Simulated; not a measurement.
in.yaml

```yaml
crystal:
  periodic: [false, false, false]
  atoms:
    - {symbol: Al, position_ang: [0.004329, -0.088896, 0.612324]}
    - {symbol: Be, position_ang: [0.004329, 0.143858, -1.694892]}
    - {symbol: H, position_ang: [0.004329, 0.996531, 1.791918]}
    - {symbol: H, position_ang: [-0.158908, 0.096856, -3.028872]}
basis:
  gaussian: {orbitals: 6-31G, fitting: {mean_field: def2-universal-jkfit}}
magnetization: {spin_polarized: false, initial_magnetization: 1}
correlation: {method: fic_mrcisd_q, electrons: outside_noble_gas, active_space: {window: {electrons: 5, orbitals: 3}}}
accuracy: high
```

```sh
$ dft run in.yaml --threads 1 --pin off --events-out ev --progress --plain --max-ram 2393MiB
```

**Question.** Roughly how long does this take on 1 thread of INTEL XEON PLATINUM 8581C, shared host, and how much host memory?

**Answer.** 0.3 s wall and 0.09 GiB.

```
215 factors; integrals over basis functions are off by at most 1.0e-1 eV
mean field evaluation 1: about -7009.1159 eV, gradient 9.0e0 eV
mean field evaluation 2: about -7009.9694 eV, gradient 2.7e0 eV
mean field evaluation 4: about -7010.0771 eV, gradient 1.8e-1 eV
mean field evaluation 8: about -7009.6638 eV, gradient 1.5e0 eV
mean field evaluation 16: about -7010.0306 eV, gradient 1.9e0 eV
mean field -7010.07886682 eV, -257.6156467537 hartree, gradient 1.5e-8 eV, S^2 0.750000; 4 other end points of the search recorded, 0 dependent functions left out
reference -7010.07886682 eV, -257.6156467537 hartree; 10, 9 occupied and 16, 17 virtual orbitals, 215 factors
state -7010.07886682 eV, -257.6156467537 hartree
contracted CI cycle   1: correlation 0.00000000 eV, 0.0000000000 hartree, residual 8.05e0 eV
contracted CI cycle   2: correlation -1.73327690 eV, -0.0636967512 hartree, residual 1.48e0 eV
contracted CI cycle   3: correlation -1.81617930 eV, -0.0667433584 hartree, residual 4.84e-1 eV
contracted CI cycle   4: correlation -1.82469427 eV, -0.0670562777 hartree, residual 1.71e-1 eV
contracted CI cycle   5: correlation -1.82567958 eV, -0.0670924870 hartree, residual 6.81e-2 eV
contracted CI cycle   6: correlation -1.82581680 eV, -0.0670975299 hartree, residual 2.39e-2 eV
contracted CI cycle   7: correlation -1.82583422 eV, -0.0670981699 hartree, residual 7.47e-3 eV
contracted CI cycle   8: correlation -1.82583644 eV, -0.0670982515 hartree, residual 2.83e-3 eV
contracted CI cycle   9: correlation -1.82583680 eV, -0.0670982647 hartree, residual 1.26e-3 eV
contracted CI cycle  10: correlation -1.82583687 eV, -0.0670982672 hartree, residual 5.78e-4 eV
contracted CI cycle  11: correlation -1.82583688 eV, -0.0670982678 hartree, residual 3.23e-4 eV
contracted CI cycle  12: correlation -1.82583689 eV, -0.0670982680 hartree, residual 1.67e-4 eV
contracted CI cycle  13: correlation -1.82583689 eV, -0.0670982680 hartree, residual 7.11e-5 eV
contracted CI cycle  14: correlation -1.82583689 eV, -0.0670982681 hartree, residual 2.31e-5 eV
contracted CI cycle  15: correlation -1.82583689 eV, -0.0670982681 hartree, residual 7.86e-6 eV
state -7010.07886682 eV, -257.6156467537 hartree; corrected -7012.03295845 eV, -257.6874582965 hartree
WARN: 2 active orbitals are nearly empty or full. The corrections depend on them more than the energy does, and are more stable in an active space without them
Total energy: -7012.03295845 eV, -257.6874582965 hartree
```

Hardware: one thread of Intel Xeon Platinum 8581C. The machine was shared, and the program was a development build.
